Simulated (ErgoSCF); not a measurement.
# UPBELYP/Ahlrichs VDZ run of H3S+ (sulfonium)

Aim: the vertical ionisation energy of H3S+ (sulfonium) at UPBELYP/Ahlrichs VDZ, from 2 runs. 

The results are computed with ErgoSCF 3.8.

3 further runs of the same task are left out: 2 that didn't finish, 1 set aside as unsound or not needed.

## Step 1: The structure to begin with

H3S+: 4 atoms, total charge +1, spin state singlet. As SMILES, `[SH3+]`. The shape is that of a GFN2-xTB optimisation.

Bond lengths: S1–H2 1.356 Å, S1–H3 1.355 Å, S1–H4 1.355 Å. Angles: H2–S1–H3 93.7°, H2–S1–H4 93.7°, H3–S1–H4 93.7°.

## Step 2: The energy at UPBELYP/Ahlrichs VDZ

Input file run.inp:

```
set_nthreads(1)
molecule_inline
S    0.56997919  -0.19069226  -0.84272337
H    1.60252555   0.53086186   1.38772038
H   -0.93380816  -1.96140344   0.23627246
H   -1.23871547   1.62123384  -0.78128837
EOF
scf.use_diagonalization = 1
scf.output_mulliken_pop = 1
scf.max_number_of_iterations = 150
scf.starting_guess_disturbance = 0.05
scf.force_unrestricted = 1
basis = "Ahlrichs-VDZ"
charge = 1
scf.convergence_threshold = 1e-06
tmpdir = "."
XC.type = "LMG"
run "Combine pbex=1 lyp=1"
```

Launch:

```console
$ ergo run.inp
```

The log of the run:

```text
INMA ERGO version 3.8
INMA reading input from file run.inp
INMA S (charge=16.0) 0.569979 -0.190692 -0.842723
INMA H (charge=1.0) 1.602526 0.530862 1.387720
INMA H (charge=1.0) -0.933808 -1.961403 0.236272
INMA H (charge=1.0) -1.238715 1.621234 -0.781288
INMA  use_diagonalization := 1
INMA  output_mulliken_pop := 1
INMA  max_number_of_iterations := 150
INMA  starting_guess_disturbance := 0.05
INMA  force_unrestricted := 1
INMA  basis := Ahlrichs-VDZ
INMA Basis really set to Ahlrichs-VDZ
INMA  charge := 1
INMA  convergence_threshold := 1e-06
INMA  type := LMG
INMA running Combine pbex=1 lyp=1
INDF      This is a DFT calculation of type: Combine
INDF Weighted mixed functional:
INDF                       LYP:    1.00000
INDF                      Pbex:    1.00000
INMA Running Combine pbex=1 lyp=1
INSC SCF_general constructor, number of basis functions: 19
INSC Min internuclear distance:      2.56090 a.u.  =      1.35517 Angstrom
INSC Max internuclear distance:      3.73767 a.u.  =      1.97789 Angstrom
INSC Euclidean norm of overlap matrix =          4.02238484190  (acc 1.49e-08)
INSC Euclidean norm of invCholFactor after truncation =          6.11038518126
INSC Beginning of SCF cycle 1
INDF Grid for charge 16: 59 radial points, 6814 total, r=8.114236
INDF Grid for charge 1: 38 radial points, 2896 total, r=7.767204
INDF Generating LMG grid Radint = 5e-09 AngInt: [ 6 29 ]
INDF Grid pruned from 15502 to 15333 grid points.
INDF Electrons:  17.9939558 -0.0003:  U-xc energy -14.177725 (serial)
INSC nuclearEnergy, energy_2el, energy = 19.543151, 83.790761, -268.897217
INSC Energy   1 =       -268.89721684010
INSC maxabs FDS-SDF (alpha) is     14.3
INSC maxabs FDS-SDF (beta ) is     12.1
INDE E_HOMO =         -2.55563477127
INDE E_LUMO =         -0.67880045503
INDE E_HOMO =         -2.54691578660
INDE E_LUMO =         -0.67665891257
INSC <S2>_exact =   0.000, <S2> =          0.00000207963
INSC Beginning of SCF cycle 2
INDF Electrons:  18.0000183   1e-06:  U-xc energy -28.486533 (serial)
INSC nuclearEnergy, energy_2el, energy = 19.543151, 193.576769, -394.364753
INSC Energy   2 =       -394.36475272753
INSC maxabs FDS-SDF (alpha) is    0.365
INSC maxabs FDS-SDF (beta ) is    0.365
INSC using DIIS to get combined Fock matrix, number of iters used for DIIS:  2
INDE E_HOMO =         -0.09198805692
INDE E_LUMO =         -0.00653347981
INDE E_HOMO =         -0.09194531244
INDE E_LUMO =         -0.00630517644
INSC <S2>_exact =   0.000, <S2> =          0.00000092788
INSC Beginning of SCF cycle 3
INDF Electrons:  17.9999563  -2e-06:  U-xc energy -25.123628 (serial)
INSC nuclearEnergy, energy_2el, energy = 19.543151, 142.688178, -395.799249
INSC Energy   3 =       -395.79924933962  ( diff     -1.434496612089674 )
INSC maxabs FDS-SDF (alpha) is    0.384
INSC maxabs FDS-SDF (beta ) is    0.384
INSC using DIIS to get combined Fock matrix, number of iters used for DIIS:  3
INDE E_HOMO =         -0.64391655384
INDE E_LUMO =         -0.26347534899
INDE E_HOMO =         -0.64388444898
INDE E_LUMO =         -0.26346434200
INSC <S2>_exact =   0.000, <S2> =          0.00000005814
INSC Beginning of SCF cycle 4
INDF Electrons:  17.9999705  -2e-06:  U-xc energy -26.114304 (serial)
INSC nuclearEnergy, energy_2el, energy = 19.543151, 162.448778, -399.295963
INSC Energy   4 =       -399.29596347411  ( diff     -3.496714134489878 )
INSC maxabs FDS-SDF (alpha) is   0.0453
INSC maxabs FDS-SDF (beta ) is   0.0452
INSC using DIIS to get combined Fock matrix, number of iters used for DIIS:  4
INDE E_HOMO =         -0.57246537781
INDE E_LUMO =         -0.27514254811
INDE E_HOMO =         -0.57246697638
INDE E_LUMO =         -0.27514216115
INSC <S2>_exact =   0.000, <S2> =          0.00000000470
INSC Beginning of SCF cycle 5
INDF Electrons:  17.9999633  -2e-06:  U-xc energy -26.248938 (serial)
INSC nuclearEnergy, energy_2el, energy = 19.543151, 163.096900, -399.325251
INSC Energy   5 =       -399.32525128043  ( diff     -0.029287806319246 )
INSC maxabs FDS-SDF (alpha) is   0.0372
INSC maxabs FDS-SDF (beta ) is   0.0372
INSC using DIIS to get combined Fock matrix, number of iters used for DIIS:  5
INDE E_HOMO =         -0.56888202405
INDE E_LUMO =         -0.26157880403
INDE E_HOMO =         -0.56888064621
INDE E_LUMO =         -0.26157623847
INSC <S2>_exact =   0.000, <S2> =          0.00000000182
INSC Beginning of SCF cycle 6
INDF Electrons:  17.9999662  -2e-06:  U-xc energy -26.233545 (serial)
INSC nuclearEnergy, energy_2el, energy = 19.543151, 163.175250, -399.331756
INSC Energy   6 =       -399.33175626559  ( diff     -0.006504985159552 )
INSC maxabs FDS-SDF (alpha) is   0.0286
INSC maxabs FDS-SDF (beta ) is   0.0286
INSC using DIIS to get combined Fock matrix, number of iters used for DIIS:  6
INDE E_HOMO =         -0.57841598075
INDE E_LUMO =         -0.26509399338
INDE E_HOMO =         -0.57841370590
INDE E_LUMO =         -0.26509084577
INSC <S2>_exact =   0.000, <S2> =          0.00000000050
INSC Beginning of SCF cycle 7
INDF Electrons:  17.9999673  -2e-06:  U-xc energy -26.250625 (serial)
INSC nuclearEnergy, energy_2el, energy = 19.543151, 163.479516, -399.336329
INSC Energy   7 =       -399.33632863631  ( diff     -0.004572370721405 )
INSC maxabs FDS-SDF (alpha) is   0.0223
INSC maxabs FDS-SDF (beta ) is   0.0223
INSC using DIIS to get combined Fock matrix, number of iters used for DIIS:  7
INDE E_HOMO =         -0.60155200733
INDE E_LUMO =         -0.27382125237
INDE E_HOMO =         -0.60155129906
INDE E_LUMO =         -0.27381924128
INSC <S2>_exact =   0.000, <S2> =          0.00000000016
INSC Beginning of SCF cycle 8
INDF Electrons:  17.9999712  -2e-06:  U-xc energy -26.304388 (serial)
INSC nuclearEnergy, energy_2el, energy = 19.543151, 164.442788, -399.343226
INSC Energy   8 =       -399.34322560021  ( diff     -0.006896963893610 )
INSC maxabs FDS-SDF (alpha) is  0.00196
INSC maxabs FDS-SDF (beta ) is  0.00196
INSC using DIIS to get combined Fock matrix, number of iters used for DIIS:  8
INDE E_HOMO =         -0.60401091248
INDE E_LUMO =         -0.27498697471
INDE E_HOMO =         -0.60401094524
INDE E_LUMO =         -0.27498627327
INSC <S2>_exact =   0.000, <S2> =          0.00000000003
INSC Beginning of SCF cycle 9
INDF Electrons:  17.9999715  -2e-06:  U-xc energy -26.309091 (serial)
INSC nuclearEnergy, energy_2el, energy = 19.543151, 164.526027, -399.343279
INSC Energy   9 =       -399.34327861963  ( diff     -0.000053019419852 )
INSC maxabs FDS-SDF (alpha) is 0.000233
INSC maxabs FDS-SDF (beta ) is 0.000232
INSC using DIIS to get combined Fock matrix, number of iters used for DIIS:  9
INDE E_HOMO =         -0.60422499720
INDE E_LUMO =         -0.27506745044
INDE E_HOMO =         -0.60422507286
INDE E_LUMO =         -0.27506715479
INSC <S2>_exact =   0.000, <S2> =          0.00000000001
INSC Beginning of SCF cycle 10
INDF Electrons:  17.9999715  -2e-06:  U-xc energy -26.309596 (serial)
INSC nuclearEnergy, energy_2el, energy = 19.543151, 164.534739, -399.343279
INSC Energy  10 =       -399.34327923097  ( diff     -0.000000611341761 )
INSC maxabs FDS-SDF (alpha) is 3.67e-05
INSC maxabs FDS-SDF (beta ) is 3.64e-05
INSC using DIIS to get combined Fock matrix, number of iters used for DIIS: 10
INDE E_HOMO =         -0.60425684879
INDE E_LUMO =         -0.27508460485
INDE E_HOMO =         -0.60425690394
INDE E_LUMO =         -0.27508446470
INSC <S2>_exact =   0.000, <S2> =          0.00000000000
INSC Beginning of SCF cycle 11
INDF Electrons:  17.9999716  -2e-06:  U-xc energy -26.309674 (serial)
INSC nuclearEnergy, energy_2el, energy = 19.543151, 164.536068, -399.343279
INSC Energy  11 =       -399.34327924565  ( diff     -0.000000014679756 )
INSC maxabs FDS-SDF (alpha) is 2.48e-06
INSC maxabs FDS-SDF (beta ) is 2.34e-06
INSC using DIIS to get combined Fock matrix, number of iters used for DIIS: 10
INDE E_HOMO =         -0.60425965488
INDE E_LUMO =         -0.27508580666
INDE E_HOMO =         -0.60425967703
INDE E_LUMO =         -0.27508576081
INSC <S2>_exact =   0.000, <S2> =          0.00000000000
INSC Beginning of SCF cycle 12
INDF Electrons:  17.9999716  -2e-06:  U-xc energy -26.309680 (serial)
INSC nuclearEnergy, energy_2el, energy = 19.543151, 164.536184, -399.343279
INSC Energy  12 =       -399.34327924572  ( diff     -0.000000000077705 )
INSC maxabs FDS-SDF (alpha) is 4.19e-08
INSC maxabs FDS-SDF (beta ) is 8.22e-08
RESC CONVERGED after  12 iterations.
RESC FINAL ENERGY:       -399.34327924572
RESC FINAL <S2> =          0.00000000000
TISC Main SCF loop took      1.19 usr cpu s       0.04 sys cpu s       1.32 wall s
INSC SCF: dipole_moment_x [atomic units] =      -0.07289674
INSC SCF: dipole_moment_y [atomic units] =       0.02440294
INSC SCF: dipole_moment_z [atomic units] =       0.10782459
INSC Sum of Mulliken charges (electrons):      18.0000000
INSC Mulliken charge of atom 0 =       0.2919158
INSC Mulliken charge of atom 1 =       0.2360894
INSC Mulliken charge of atom 2 =       0.2360557
INSC Mulliken charge of atom 3 =       0.2359391
INSC Sum of Mulliken atomic charges:       1.0000000
INSC Mulliken spin density of atom 0 =      -0.0000009
INSC Mulliken spin density of atom 1 =       0.0000003
INSC Mulliken spin density of atom 2 =       0.0000003
INSC Mulliken spin density of atom 3 =       0.0000003
INSC Sum of Mulliken atomic spin densities:       0.0000000
```

Wall time 2.3 s (1 thread of Intel Xeon at 2.50GHz (Skylake/Cascade Lake), shared host); peak memory 0.27 GiB.

## Step 3: Doublet [H3S]2+

Input file run.inp:

```
set_nthreads("env")
scf.convergence_threshold = 1e-06
basis = "Ahlrichs-VDZ"
scf.max_number_of_iterations = 150
tmpdir = "."
scf.use_diagonalization = 1
spin_polarization = 1
scf.starting_guess_disturbance = 0.05
XC.type = "LMG"
charge = 2
scf.output_mulliken_pop = 1
molecule_inline
S      0.56997919    -0.19069226    -0.84272337
H      1.60252555     0.53086186     1.38772038
H     -0.93380816    -1.96140344     0.23627246
H     -1.23871547     1.62123384    -0.78128837
EOF
run "Combine pbex=1 lyp=1"
```

Launch:

```console
$ ergo run.inp
```

The log of the run:

```text
INMA ERGO version 3.8
INMA reading input from file run.inp
INMA  convergence_threshold := 1e-06
INMA  basis := Ahlrichs-VDZ
INMA Basis really set to Ahlrichs-VDZ
INMA  max_number_of_iterations := 150
INMA  use_diagonalization := 1
INMA  spin_polarization := 1
INMA  starting_guess_disturbance := 0.05
INMA  type := LMG
INMA  charge := 2
INMA  output_mulliken_pop := 1
INMA S (charge=16.0) 0.569979 -0.190692 -0.842723
INMA H (charge=1.0) 1.602526 0.530862 1.387720
INMA H (charge=1.0) -0.933808 -1.961403 0.236272
INMA H (charge=1.0) -1.238715 1.621234 -0.781288
INMA running Combine pbex=1 lyp=1
INDF      This is a DFT calculation of type: Combine
INDF Weighted mixed functional:
INDF                       LYP:    1.00000
INDF                      Pbex:    1.00000
INMA Running Combine pbex=1 lyp=1
INSC SCF_general constructor, number of basis functions: 19
INSC Min internuclear distance:      2.56090 a.u.  =      1.35517 Angstrom
INSC Max internuclear distance:      3.73767 a.u.  =      1.97789 Angstrom
INSC Euclidean norm of overlap matrix =          4.02238484190  (acc 1.49e-08)
INSC Euclidean norm of invCholFactor after truncation =          6.11038518126
INSC Beginning of SCF cycle 1
INDF Grid for charge 16: 59 radial points, 6814 total, r=8.114236
INDF Grid for charge 1: 38 radial points, 2896 total, r=7.767204
INDF Generating LMG grid Radint = 5e-09 AngInt: [ 6 29 ]
INDF Grid pruned from 15502 to 15333 grid points.
INDF Electrons:  16.9939603 -0.0004:  U-xc energy -13.188248 (serial)
INSC nuclearEnergy, energy_2el, energy = 19.543151, 74.200452, -257.902453
INSC Energy   1 =       -257.90245274628
INSC maxabs FDS-SDF (alpha) is     14.3
INSC maxabs FDS-SDF (beta ) is     10.7
INDE E_HOMO =         -3.11707507533
INDE E_LUMO =         -1.03222111800
INDE E_HOMO =         -3.09604055045
INDE E_LUMO =         -3.09002391788
INSC <S2>_exact =   0.750, <S2> =          0.75000468541
INSC Beginning of SCF cycle 2
INDF Electrons:  17.0000155   9e-07:  U-xc energy -27.808613 (serial)
INSC nuclearEnergy, energy_2el, energy = 19.543151, 181.427111, -394.591773
INSC Energy   2 =       -394.59177288379
INSC maxabs FDS-SDF (alpha) is    0.337
INSC maxabs FDS-SDF (beta ) is    0.702
INSC using DIIS to get combined Fock matrix, number of iters used for DIIS:  2
INDE E_HOMO =         -0.46779180185
INDE E_LUMO =         -0.36982233491
INDE E_HOMO =         -0.84638554048
INDE E_LUMO =         -0.43847604897
INSC <S2>_exact =   0.750, <S2> =          0.75148333875
INSC Beginning of SCF cycle 3
INDF Electrons:  16.9999111  -5e-06:  U-xc energy -25.141494 (serial)
INSC nuclearEnergy, energy_2el, energy = 19.543151, 142.105601, -396.663677
INSC Energy   3 =       -396.66367668805  ( diff     -2.071903804260330 )
INSC maxabs FDS-SDF (alpha) is    0.303
INSC maxabs FDS-SDF (beta ) is    0.309
INSC using DIIS to get combined Fock matrix, number of iters used for DIIS:  3
INDE E_HOMO =         -0.97192852782
INDE E_LUMO =         -0.55180467488
INDE E_HOMO =         -1.02041423467
INDE E_LUMO =         -0.92174780436
INSC <S2>_exact =   0.750, <S2> =          0.75107885544
INSC Beginning of SCF cycle 4
INDF Electrons:  16.9999804  -1e-06:  U-xc energy -25.808746 (serial)
INSC nuclearEnergy, energy_2el, energy = 19.543151, 156.183849, -398.539733
INSC Energy   4 =       -398.53973347209  ( diff     -1.876056784037189 )
INSC maxabs FDS-SDF (alpha) is   0.0435
INSC maxabs FDS-SDF (beta ) is    0.037
INSC using DIIS to get combined Fock matrix, number of iters used for DIIS:  4
INDE E_HOMO =         -1.01616189186
INDE E_LUMO =         -0.59704489424
INDE E_HOMO =         -1.06313311921
INDE E_LUMO =         -0.94481864226
INSC <S2>_exact =   0.750, <S2> =          0.75064609631
INSC Beginning of SCF cycle 5
INDF Electrons:  16.9999796  -1e-06:  U-xc energy -25.941742 (serial)
INSC nuclearEnergy, energy_2el, energy = 19.543151, 157.459936, -398.561158
INSC Energy   5 =       -398.56115830609  ( diff     -0.021424834003483 )
INSC maxabs FDS-SDF (alpha) is   0.0149
INSC maxabs FDS-SDF (beta ) is   0.0164
INSC using DIIS to get combined Fock matrix, number of iters used for DIIS:  5
INDE E_HOMO =         -1.01897108845
INDE E_LUMO =         -0.59081221067
INDE E_HOMO =         -1.05362048260
INDE E_LUMO =         -0.94590821929
INSC <S2>_exact =   0.750, <S2> =          0.75067570095
INSC Beginning of SCF cycle 6
INDF Electrons:  16.9999817  -1e-06:  U-xc energy -25.945539 (serial)
INSC nuclearEnergy, energy_2el, energy = 19.543151, 157.691632, -398.563727
INSC Energy   6 =       -398.56372733752  ( diff     -0.002569031425878 )
INSC maxabs FDS-SDF (alpha) is  0.00507
INSC maxabs FDS-SDF (beta ) is  0.00571
INSC using DIIS to get combined Fock matrix, number of iters used for DIIS:  6
INDE E_HOMO =         -1.02343881842
INDE E_LUMO =         -0.59246359605
INDE E_HOMO =         -1.05640162108
INDE E_LUMO =         -0.95067482682
INSC <S2>_exact =   0.750, <S2> =          0.75057690063
INSC Beginning of SCF cycle 7
INDF Electrons:  16.9999825  -1e-06:  U-xc energy -25.956325 (serial)
INSC nuclearEnergy, energy_2el, energy = 19.543151, 157.881406, -398.564090
INSC Energy   7 =       -398.56409011485  ( diff     -0.000362777327382 )
INSC maxabs FDS-SDF (alpha) is 0.000834
INSC maxabs FDS-SDF (beta ) is  0.00102
INSC using DIIS to get combined Fock matrix, number of iters used for DIIS:  7
INDE E_HOMO =         -1.02458046011
INDE E_LUMO =         -0.59291691016
INDE E_HOMO =         -1.05699549832
INDE E_LUMO =         -0.95198881507
INSC <S2>_exact =   0.750, <S2> =          0.75055318668
INSC Beginning of SCF cycle 8
INDF Electrons:  16.9999827  -1e-06:  U-xc energy -25.958339 (serial)
INSC nuclearEnergy, energy_2el, energy = 19.543151, 157.917285, -398.564103
INSC Energy   8 =       -398.56410258764  ( diff     -0.000012472794083 )
INSC maxabs FDS-SDF (alpha) is 5.96e-05
INSC maxabs FDS-SDF (beta ) is 9.46e-05
INSC using DIIS to get combined Fock matrix, number of iters used for DIIS:  8
INDE E_HOMO =         -1.02464501023
INDE E_LUMO =         -0.59292328514
INDE E_HOMO =         -1.05703848094
INDE E_LUMO =         -0.95208529775
INSC <S2>_exact =   0.750, <S2> =          0.75054637528
INSC Beginning of SCF cycle 9
INDF Electrons:  16.9999827  -1e-06:  U-xc energy -25.958486 (serial)
INSC nuclearEnergy, energy_2el, energy = 19.543151, 157.919755, -398.564103
INSC Energy   9 =       -398.56410265269  ( diff     -0.000000065048312 )
INSC maxabs FDS-SDF (alpha) is 1.76e-05
INSC maxabs FDS-SDF (beta ) is 2.13e-05
INSC using DIIS to get combined Fock matrix, number of iters used for DIIS:  9
INDE E_HOMO =         -1.02464329755
INDE E_LUMO =         -0.59294167728
INDE E_HOMO =         -1.05705199165
INDE E_LUMO =         -0.95208863654
INSC <S2>_exact =   0.750, <S2> =          0.75054439895
INSC Beginning of SCF cycle 10
INDF Electrons:  16.9999827  -1e-06:  U-xc energy -25.958488 (serial)
INSC nuclearEnergy, energy_2el, energy = 19.543151, 157.919789, -398.564103
INSC Energy  10 =       -398.56410265840  ( diff     -0.000000005707875 )
INSC maxabs FDS-SDF (alpha) is 5.06e-06
INSC maxabs FDS-SDF (beta ) is 2.17e-06
INSC using DIIS to get combined Fock matrix, number of iters used for DIIS: 10
INDE E_HOMO =         -1.02463938116
INDE E_LUMO =         -0.59294232694
INDE E_HOMO =         -1.05704745875
INDE E_LUMO =         -0.95208584558
INSC <S2>_exact =   0.750, <S2> =          0.75054300170
INSC Beginning of SCF cycle 11
INDF Electrons:  16.9999827  -1e-06:  U-xc energy -25.958482 (serial)
INSC nuclearEnergy, energy_2el, energy = 19.543151, 157.919694, -398.564103
INSC Energy  11 =       -398.56410265873  ( diff     -0.000000000330147 )
INSC maxabs FDS-SDF (alpha) is 2.08e-07
INSC maxabs FDS-SDF (beta ) is  3.9e-07
RESC CONVERGED after  11 iterations.
RESC FINAL ENERGY:       -398.56410265873
RESC FINAL <S2> =          0.75054300170
TISC Main SCF loop took      1.20 usr cpu s       0.03 sys cpu s       1.30 wall s
INSC SCF: dipole_moment_x [atomic units] =       0.47334828
INSC SCF: dipole_moment_y [atomic units] =      -0.15842950
INSC SCF: dipole_moment_z [atomic units] =      -0.69961251
INSC Sum of Mulliken charges (electrons):      17.0000000
INSC Mulliken charge of atom 0 =       0.8022446
INSC Mulliken charge of atom 1 =       0.3993498
INSC Mulliken charge of atom 2 =       0.3992950
INSC Mulliken charge of atom 3 =       0.3991106
INSC Sum of Mulliken atomic charges:       2.0000000
INSC Mulliken spin density of atom 0 =       0.9510466
INSC Mulliken spin density of atom 1 =       0.0163467
INSC Mulliken spin density of atom 2 =       0.0163231
INSC Mulliken spin density of atom 3 =       0.0162836
INSC Sum of Mulliken atomic spin densities:       1.0000000
```

It took 2.3 s on 1 thread of Intel Xeon at 2.50GHz (Skylake/Cascade Lake), shared host; peak memory 0.27 GiB.

## Step 4: Outcome

Level: UPBELYP/Ahlrichs VDZ.

| quantity | value |
| --- | --- |
| singlet H3S+: total energy | -399.34328 Eh |
| doublet [H3S]2+: total energy | -398.56410 Eh |
| doublet [H3S]2+: ⟨S²⟩ | 0.751 |
| vertical ionisation energy (to the doublet dication) | 21.202 eV |

**Reading.** Removing an electron at fixed nuclei costs 21.20 eV (2046 kJ/mol).
